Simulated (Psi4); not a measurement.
**CCSD(T)/def2-TZVPPD run of NH3 (ammonia)**

Aim: the vertical singlet–triplet gap of NH3 (ammonia) at CCSD(T)/def2-TZVPPD, from 2 runs. 

The results are computed with Psi4 1.11.

## 1. Starting point

NH3: 4 atoms, total charge 0, spin state singlet. SMILES: `N`. Geometry: relaxed at PBE0-D4/def2-TZVP.

Bond lengths: N1–H2 1.013 Å, N1–H3 1.013 Å, N1–H4 1.013 Å. Angles: H2–N1–H3 107.1°, H2–N1–H4 107.1°, H3–N1–H4 107.1°.

## 2. A single-point energy at CCSD(T)/def2-TZVPPD

Input file job.in:

```
memory 2.2 GB

molecule m {
  N
  H 1 1.012576
  H 1 1.012571 2 107.06361
  H 1 1.01257 3 107.06239 2 114.53498
  units angstrom
  symmetry c1
}

set {
  basis           def2-TZVPPD
  puream          true
  e_convergence   1e-09
  d_convergence   1e-08
  scf_type        pk
  num_frozen_docc 1
}

energy("ccsd(t)")
```

On the command line:

```
$ psi4 -n 1 job.in job.out
```

job.out:

```text
[...]
  Running in c1 symmetry.
[...]
  Nuclear repulsion =   11.949536131192712
[...]
  Multiplicity = 1
[...]
  Nalpha       = 5
  Nbeta        = 5
[...]
    Number of basis functions: 88
[...]
   @RHF iter   1:   -56.13329024663491   -4.58351e-01   5.01702e-03 DIIS/ADIIS
[...]
   @RHF iter  10:   -56.22194579739119   -5.58487e-12   3.60430e-09 DIIS
[...]
    Orbital Energies [Eh]
    ---------------------
    Doubly Occupied:
       1A    -15.540578     2A     -1.140911     3A     -0.628831
       4A     -0.628826     5A     -0.428239
[...]
  @RHF Final Energy:   -56.22194579739119
   => Energetics <=
    Nuclear Repulsion Energy =             11.9495361311927120
    One-Electron Energy =                 -99.6081947610776552
    Two-Electron Energy =                  31.4367128324937539
    Total Energy =                        -56.2219457973911858
[...]
 Multipole Moments:
 ------------------------------------------------------------------------------------
     Multipole            Electronic (a.u.)      Nuclear  (a.u.)        Total (a.u.)
 ------------------------------------------------------------------------------------
 L = 1.  Multiply by 2.5417464519 to convert [e a0] to [Debye]
 Dipole X            :          0.1879433           -0.6790929           -0.4911496
 Dipole Y            :         -0.1207990            0.4365026            0.3157037
 Dipole Z            :         -0.0892911            0.3226318            0.2333407
 Magnitude           :                                                    0.6287644
[...]
      * MP2 total energy                      =  -56.458438165131064
[...]
      * CCSD total energy                     =  -56.470649580167297
[...]
      * CCSD(T) total energy                  =  -56.478590786582245
[...]
```

It took 28 s on 1 thread of Intel Xeon at 2.50GHz (Skylake/Cascade Lake), shared host; peak memory 0.93 GiB.

## 3. The triplet, same level

Input file calc.in:

```
memory 2200 mb

molecule molecule1 {
  0 3
  N     -0.069910     0.249470     0.110930
  H      0.490470    -0.301820     0.749180
  H     -0.887480    -0.301940    -0.118910
  H      0.466920     0.354280    -0.741200
  symmetry c1
}

set reference uhf
set puream true
set e_convergence 1e-09
set d_convergence 1e-08
set scf_type pk
set num_frozen_docc 1
set maxiter 100

E, wfn = energy('ccsd(t)/def2-TZVPPD', return_wfn=True)
print_variables()
```

On the command line:

```
$ psi4 -n 1 calc.in calc.out
```

calc.out:

```text
[...]
  Running in c1 symmetry.
[...]
  Nuclear repulsion =   11.949539011427511
[...]
  Multiplicity = 3
[...]
  Nalpha       = 6
  Nbeta        = 4
[...]
    Number of basis functions: 88
[...]
   @UHF iter   1:   -55.99292684427062   -3.17987e-01   2.36923e-03 ADIIS/DIIS
[...]
   @UHF iter  12:   -56.02220773718638   -4.67537e-12   4.72019e-09 DIIS
[...]
   @S^2 Observed:                2.006748667E+00
[...]
    Orbital Energies [Eh]
    ---------------------
    Alpha Occupied:
       1A    -15.761182     2A     -1.365498     3A     -0.802212
       4A     -0.802207     5A     -0.728019     6A     -0.146575
    Alpha Virtual:
       7A      0.097289     8A      0.097290     9A      0.128488
      10A      0.182088    11A      0.182089    12A      0.212750
      13A      0.218388    14A      0.218389    15A      0.280333
      16A      0.348403    17A      0.348404    18A      0.350954
      19A      0.416460    20A      0.416461    21A      0.450101
      22A      0.502846    23A      0.502847    24A      0.612632
      25A      0.667299    26A      0.703433    27A      0.703438
[...]
  @UHF Final Energy:   -56.02220773718638
   => Energetics <=
    Nuclear Repulsion Energy =             11.9495390114275111
    One-Electron Energy =                 -97.8586624807291798
    Two-Electron Energy =                  29.8869157321152912
    Total Energy =                        -56.0222077371863847
  UHF NO Occupations:
  HONO-2 :    4  A 1.9978871
  HONO-1 :    5  A 1.0000000
[...]
 Multipole Moments:
 ------------------------------------------------------------------------------------
     Multipole            Electronic (a.u.)      Nuclear  (a.u.)        Total (a.u.)
 ------------------------------------------------------------------------------------
 L = 1.  Multiply by 2.5417464519 to convert [e a0] to [Debye]
 Dipole X            :         -0.2864116            0.2156503           -0.0707614
 Dipole Y            :          1.0220180           -0.7695439            0.2524741
 Dipole Z            :          0.4544440           -0.3421840            0.1122600
 Magnitude           :                                                    0.2852238
[...]
      * MP2 total energy                      =  -56.216654503656898
[...]
      * CCSD total energy                     =  -56.235612158652380
[...]
      * CCSD(T) total energy                     =  -56.241915292894539
[...]
```

Wall time 67 s (1 thread of Intel Xeon at 2.50GHz (Skylake/Cascade Lake), shared host); peak memory 0.98 GiB.

## 4. Summary of results

Level: CCSD(T)/def2-TZVPPD, 1 core orbital frozen.

| quantity | value |
| --- | --- |
| singlet: total energy | -56.47859 Eh |
| singlet: HOMO energy (Hartree–Fock orbitals) | -11.65 eV |
| singlet: LUMO energy (Hartree–Fock orbitals) | 2.15 eV |
| singlet: HOMO–LUMO gap (Hartree–Fock orbitals) | 13.80 eV |
| singlet: correlation energy (1 core orbital frozen) | -256.6 mEh |
| singlet: (T) correction | -7.94 mEh |
| singlet: T1 diagnostic | 0.008 |
| triplet: total energy | -56.24192 Eh |
| triplet: HOMO energy (Hartree–Fock orbitals) (highest over α and β) | -3.99 eV |
| triplet: LUMO energy (Hartree–Fock orbitals) (lowest over α and β) | -1.23 eV |
| triplet: correlation energy (1 core orbital frozen) | -219.7 mEh |
| triplet: (T) correction | -6.30 mEh |
| triplet: ⟨S²⟩ of the reference determinant | 2.007 |
| triplet: T1 diagnostic | 0.022 |
| vertical energy of the triplet above the singlet | 6.440 eV |

**Reading.** At this shape the triplet lies 6.44 eV (149 kcal/mol) above the singlet. The triples (singlet) make up 3.1 % of the correlation energy. The triples (triplet) make up 2.9 % of the correlation energy.
